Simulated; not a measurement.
Band gap of antifluorite Na₂Se at several levels of theory

No measured value is used here.

```tsv
level (code)	value (eV)
LDA+SOC	1.70 (direct)
r²SCAN+SOC	___
PBE0	3.59 (direct)
G0W0@PBEsol+SOC	3.49
```

Task: Some entries are withheld; supply them.

Result: 
- r²SCAN+SOC, value (eV): 2.50 (direct)

Computed values are for a static lattice. Levels without +SOC have no spin–orbit coupling; where heavier elements are present it shifts gaps, mostly down, and can invert bands.  G0W0@PBEsol+SOC: spin–orbit coupling enters as the shift of the gap found with a semilocal functional. Values are at the measured cell. Cutoffs and k meshes differ between the levels. The program's density-functional and Hartree–Fock values are scalar-relativistic unless marked +SOC, with PAW data made under PBE.
